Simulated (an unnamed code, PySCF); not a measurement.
Wanted: the gas-phase enthalpy of formation of FC1CC(F)(F)C(F)(F)C1(F)F [1,1,2,2,3,3,4-heptafluorocyclopentane] at 298 K. Reaction (SMILES): FC1CC(F)(F)C(F)(F)C1(F)F + 12 C (CH4) → 5 CC (C2H6) [ethane] + 7 CF (CH3F); bond separation energy.

Geometries: B3LYP-D3(BJ)/def2-TZVP minima from the unnamed code, one conformer each, not searched for the lowest. Correlated levels leave the core frozen unless marked. UHF or UKS for open shells. Spin-orbit coupling is left out. Non-relativistic. Basis-set limits of correlation are two-point, X^-3; Hartree-Fock from the larger set. The bracket is a focal-point correction in the basis named. Thermal terms are rigid-rotor harmonic-oscillator values from B3LYP-D3(BJ) frequencies (unnamed code or PySCF) at 298.15 K and 1 atm. 1 Eh = 627.5095 kcal/mol. PBE is always shown; the other two functionals were drawn at random. The atomisation route leaves out scalar relativity and anharmonic zero-point terms, the atoms' spin-orbit terms, and in the frozen-core level the core correlation. Atomic data: G2/97 table in ASE.

Tabulated enthalpies of formation of the partners: C (CH4) -17.8 kcal/mol, ATcT 1.112; CC (C2H6) -20.0 kcal/mol, ATcT 1.112; CF (CH3F) -56.5 kcal/mol, ATcT 1.112.

```csv
level,computed ΔH of the reaction (kcal/mol),ΔHf by atomisation and measured atoms (kcal/mol)
PBE/def2-TZVPD (unnamed code),68.3,-422.4
B3LYP-D3(BJ)/def2-TZVPD (unnamed code + dftd3),64.3,-343.4
PBE0-D4/def2-TZVPD (unnamed code + dftd4),70.5,-374.6
"RI-MP2/CBS(cc-pVTZ,cc-pVQZ)+[CCSD(T)-MP2]/cc-pVTZ (unnamed code)",72.5,-356.3
```

Q: Derive ΔHf from the reaction at each level, and compare how far the levels part by the two routes.

A: 
The partners sum to -281.9 kcal/mol (products minus other reactants), so ΔHf = (-281.9 - ΔH):
- PBE/def2-TZVPD: -350.2
- B3LYP-D3(BJ)/def2-TZVPD: -346.2
- PBE0-D4/def2-TZVPD: -352.4
- RI-MP2/CBS(cc-pVTZ,cc-pVQZ)+[CCSD(T)-MP2]/cc-pVTZ: -354.4
All levels span 8.2 kcal/mol by the reaction and 79.0 by atomisation; without PBE they span 8.2 and 31.2. The target has no sound value in the tables used.
